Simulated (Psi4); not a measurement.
# SiO2 (silicon dioxide molecule) at MS2/def2-QZVPP (density fitting)

Aim: the vertical ionisation energy of SiO2 (silicon dioxide molecule) at MS2/def2-QZVPP (density fitting), from 2 runs. 

The calculation is run with Psi4 1.11.

2 further runs of the same task are left out: 1 that didn't finish, 1 set aside as unsound or not needed.

### 1 The molecule

The species is SiO2 (3 atoms), meant as a singlet with charge 0. SMILES: `O=[Si]=O`. Geometry: relaxed at GFN2-xTB.

Bond lengths: O1–Si2 1.491 Å, Si2–O3 1.491 Å. Angles: O1–Si2–O3 179.9°.

### 2 The charge distribution at MS2/def2-QZVPP (density fitting)

Contents of o2si.json:

```json
{
 "schema_name": "qcschema_input",
 "schema_version": 1,
 "molecule": {
  "schema_name": "qcschema_molecule",
  "schema_version": 2,
  "symbols": ["O", "Si", "O"],
  "geometry": [1.30623539, 2.30034471, 0.9708279, -0.0013795, 0.00083148, -0.00030236, -1.30487479, -2.30119509, -0.97052554],
  "molecular_charge": 0,
  "molecular_multiplicity": 1,
  "fix_symmetry": "c1"
 },
 "driver": "energy",
 "model": {
  "method": "ms2",
  "basis": "def2-QZVPP"
 },
 "keywords": {
  "scf_type": "disk_df",
  "scf_properties": ["ESP_AT_NUCLEI", "MULTIPOLE(3)"]
 }
}
```

Run with:

```bash
$ psi4 --qcschema o2si.json -n 1 --memory 1600MB
```

stdout:

```text
[...]
  Running in c1 symmetry.
[...]
  Nuclear repulsion =   90.849657300185001
[...]
  Multiplicity = 1
[...]
  Nalpha       = 15
  Nbeta        = 15
[...]
    Number of basis functions: 184
[...]
   @DF-RKS iter   1:  -439.52561219443589   -4.66933e-02   6.56559e-03 ADIIS/DIIS
[...]
   @DF-RKS iter   9:  -440.06070779040380   -1.85473e-08   5.27884e-07 DIIS
[...]
    Orbital Energies [Eh]
    ---------------------
    Doubly Occupied:
       1A    -65.739349     2A    -18.924115     3A    -18.924113
       4A     -5.264442     5A     -3.578922     6A     -3.578922
       7A     -3.567239     8A     -0.966987     9A     -0.942689
      10A     -0.431325    11A     -0.363099    12A     -0.352623
      13A     -0.352623    14A     -0.316576    15A     -0.316576
[...]
  @DF-RKS Final Energy:  -440.06070779040380
   => Energetics <=
    Nuclear Repulsion Energy =             90.8496573001850010
    One-Electron Energy =                -789.1186804285500784
    Two-Electron Energy =                 296.3819434503569710
    DFT Exchange-Correlation Energy =     -38.1736281123956331
    Empirical Dispersion Energy =           0.0000000000000000
    VV10 Nonlocal Energy =                  0.0000000000000000
    Total Energy =                       -440.0607077904037965
[...]
 Multipole Moments:
 ------------------------------------------------------------------------------------
     Multipole            Electronic (a.u.)      Nuclear  (a.u.)        Total (a.u.)
 ------------------------------------------------------------------------------------
 L = 1.  Multiply by 2.5417464519 to convert [e a0] to [Debye]
 Dipole X            :         -0.0021748           -0.0000079           -0.0021827
 Dipole Y            :          0.0013232            0.0000049            0.0013281
 Dipole Z            :         -0.0000000           -0.0000000           -0.0000000
 Magnitude           :                                                    0.0025550
[...]
```

The result, in JSON:

```text
{
 "driver": "energy",
 "model": {
  "method": "ms2",
  "basis": "def2-QZVPP"
 },
 "success": true,
 "return_result": -440.0607077904038,
 "properties": {
  "calcinfo_nbasis": 184,
  "calcinfo_nmo": 184,
  "calcinfo_nalpha": 15,
  "calcinfo_nbeta": 15,
  "calcinfo_natom": 3,
  "nuclear_repulsion_energy": 90.84965730018499,
  "return_energy": -440.0607077904038,
  "scf_one_electron_energy": -789.1186804285501,
  "scf_two_electron_energy": 296.38194345035697,
  "scf_xc_energy": -38.17362811239563,
  "scf_dipole_moment": [-0.002182704051364004, 0.0013280625641280963, -3.4506638550326314e-14],
  "scf_total_energy": -440.0607077904038,
  "scf_iterations": 9
 }
}
```

It took 6.9 s on 1 thread of INTEL XEON PLATINUM 8581C at 2.30GHz (Emerald Rapids), shared host; peak memory 0.98 GiB.

### 3 The doublet cation

Contents of run.py:

```python
import psi4

psi4.set_memory(1600000000)
psi4.set_num_threads(1)
psi4.core.set_output_file('run.log', False)

mol = psi4.geometry("""
1 2
O      0.691230     1.217290     0.513740
Si    -0.000730     0.000440    -0.000160
O     -0.690510    -1.217740    -0.513580
symmetry c1
""")

psi4.set_options({
    'basis': 'def2-QZVPP',
    'reference': 'uks',
    'scf_type': 'disk_df',
})

E, wfn = psi4.energy('ms2', return_wfn=True)
psi4.oeprop(wfn, 'ESP_AT_NUCLEI', 'MULTIPOLE(3)', title='MS2')
print('E =', round(E, 9))
```

Run with:

```bash
$ python run.py
```

run.log:

```text
[...]
  Running in c1 symmetry.
[...]
  Nuclear repulsion =   90.849657212139761
[...]
  Multiplicity = 2
[...]
  Nalpha       = 15
  Nbeta        = 14
[...]
    Number of basis functions: 184
[...]
   @DF-UKS iter   1:  -439.36130031490927    1.17619e-01   4.49407e-03 DIIS/ADIIS
[...]
   @DF-UKS iter  10:  -439.61672922580289   -1.78909e-07   2.70460e-07 DIIS
[...]
   @S^2 Observed:                7.807875871E-01
[...]
    Orbital Energies [Eh]
    ---------------------
    Alpha Occupied:
       1A    -66.066769     2A    -19.272233     3A    -19.272190
       4A     -5.591135     5A     -3.905030     6A     -3.904706
       7A     -3.894336     8A     -1.309867     9A     -1.287258
      10A     -0.741210    11A     -0.697588    12A     -0.679234
      13A     -0.675460    14A     -0.660187    15A     -0.632012
    Alpha Virtual:
      16A     -0.430500    17A     -0.330105    18A     -0.316612
      19A     -0.116259    20A     -0.115263    21A     -0.115260
      22A     -0.089292    23A     -0.082413    24A     -0.080433
      25A      0.025408    26A      0.027265    27A      0.039901
[...]
  @DF-UKS Final Energy:  -439.61672922580289
   => Energetics <=
    Nuclear Repulsion Energy =             90.8496572121397605
    One-Electron Energy =                -779.3725789122258902
    Two-Electron Energy =                 286.7594699978968720
    DFT Exchange-Correlation Energy =     -37.8532775236135919
    Empirical Dispersion Energy =           0.0000000000000000
    VV10 Nonlocal Energy =                  0.0000000000000000
    Total Energy =                       -439.6167292258028851
[...]
 Multipole Moments:
 ------------------------------------------------------------------------------------
     Multipole            Electronic (a.u.)      Nuclear  (a.u.)        Total (a.u.)
 ------------------------------------------------------------------------------------
 L = 1.  Multiply by 2.5417464519 to convert [e a0] to [Debye]
 Dipole X            :         -0.0022019           -0.0000079           -0.0022099
 Dipole Y            :          0.0016709            0.0000049            0.0016758
 Dipole Z            :         -0.0000000           -0.0000000           -0.0000000
 Magnitude           :                                                    0.0027734
 L = 2.  Multiply by 1.3450342976 to convert [e a0^2] to [Debye ang]
 Quadrupole XX       :        -51.7862302           38.6865498          -13.0996803
 Quadrupole XY       :        -60.0161530           58.4656161           -1.5505369
[...]
```

On the terminal:

```text
E = -439.616729226
```

Run time: 11 s. Hardware: 1 thread of INTEL XEON PLATINUM 8581C at 2.30GHz (Emerald Rapids), shared host; peak memory 0.99 GiB.

### 4 Summary of results

At MS2/def2-QZVPP (density fitting):

| quantity | value |
| --- | --- |
| singlet SiO2: total energy | -440.06071 Eh |
| singlet SiO2: dipole moment | 0.01 D |
| singlet SiO2: HOMO energy | -8.61 eV |
| singlet SiO2: LUMO energy | -4.11 eV |
| singlet SiO2: HOMO–LUMO gap | 4.51 eV |
| doublet cation: total energy | -439.61673 Eh |
| doublet cation: HOMO energy (highest over α and β) | -16.79 eV |
| doublet cation: LUMO energy (lowest over α and β) | -15.60 eV |
| doublet cation: ⟨S²⟩ | 0.781 |
| vertical ionisation energy (to the doublet cation) | 12.081 eV |

The vertical ionisation energy comes to 12.08 eV (1166 kJ/mol). −ε(HOMO) before ionisation, 8.61 eV, is 3.47 eV below this ionisation energy.
